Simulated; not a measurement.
Input for the program: U-CCSD(T)/cc-pVDZ on C2H3N (SMILES CC#N), a point of a bond scan (R = 1.745 Å).

Input:
```yaml
crystal:
  periodic: [false, false, false]
  atoms:
    - {symbol: C, position_ang: [-1.17369403, 0.01011984, -0.01999254]}
    - {symbol: C, position_ang: [0.57126699, -0.00492559, 0.00973088]}
    - {symbol: N, position_ang: [1.72040562, -0.01483371, 0.02930514]}
    - {symbol: H, position_ang: [-1.54391131, -0.74150014, -0.71755971]}
    - {symbol: H, position_ang: [-1.56810199, -0.20775440, 0.97276452]}
    - {symbol: H, position_ang: [-1.53551495, 0.98932653, -0.33437015]}
basis:
  gaussian:
    orbitals: cc-pVDZ
correlation: {method: ccsd_t, electrons: outside_noble_gas}
scf: {omitted_lower_state_checks: [cluster_reference]}
magnetization: {spin_polarized: true, initial_magnetization: 0}
```

Output:

```
WARN dft: RAYON_NUM_THREADS=1 ignored (pool sized by the plan → 1); use --threads N
Functional definition: HF
these checks for a lower state are left out or cut short: cluster_reference
integrals: 0.04 GiB planned
530 factors; integrals over basis functions are off by at most 1.2e-3 eV
mean field: 0.10 GiB planned
mean field evaluation 1: about -3586.7979 eV, gradient 2.1e1 eV
mean field evaluation 2: about -3586.8006 eV, gradient 2.1e1 eV
mean field evaluation 4: about -3589.2645 eV, gradient 2.4e0 eV
mean field evaluation 8: about -3589.3302 eV, gradient 3.7e-4 eV
mean field evaluation 16: about -3588.0149 eV, gradient 6.1e0 eV
mean field -3589.33023024 eV, -131.9054530258 hartree, gradient 2.2e-6 eV, S^2 0.000000; 2 other end points of the search recorded, 0 dependent functions left out
3 core orbitals not correlated
reference -3589.33023024 eV, -131.9054530258 hartree; 8, 8 occupied and 46, 46 virtual orbitals, 530 factors
second order -11.50849368 eV of doubles, -0.00000000 eV of singles
coupled cluster: 0.16 GiB planned
cycle   1  -11.66832572 eV  change   -1.6e-1 eV  update   9.0e-2
cycle   2  -12.06769023 eV  change   -4.0e-1 eV  update   2.9e-2
cycle   3  -12.17293442 eV  change   -1.1e-1 eV  update   1.5e-2
cycle   4  -12.17782748 eV  change   -4.9e-3 eV  update   4.2e-3
cycle   5  -12.17935209 eV  change   -1.5e-3 eV  update   1.8e-3
cycle   6  -12.17910017 eV  change    2.5e-4 eV  update   3.6e-4
cycle   7  -12.17911780 eV  change   -1.8e-5 eV  update   1.3e-4
cycle   8  -12.17917732 eV  change   -6.0e-5 eV  update   4.5e-5
cycle   9  -12.17915946 eV  change    1.8e-5 eV  update   1.8e-5
cycle  10  -12.17915352 eV  change    5.9e-6 eV  update   6.8e-6
perturbative correction -0.46921352 eV, -0.0172432789 hartree
Total energy: -3601.97859728 eV, -132.3702719413 hartree
Checks for a lower state left out: cluster_reference
```

The run converged.

Cost: very roughly 4 core-seconds.
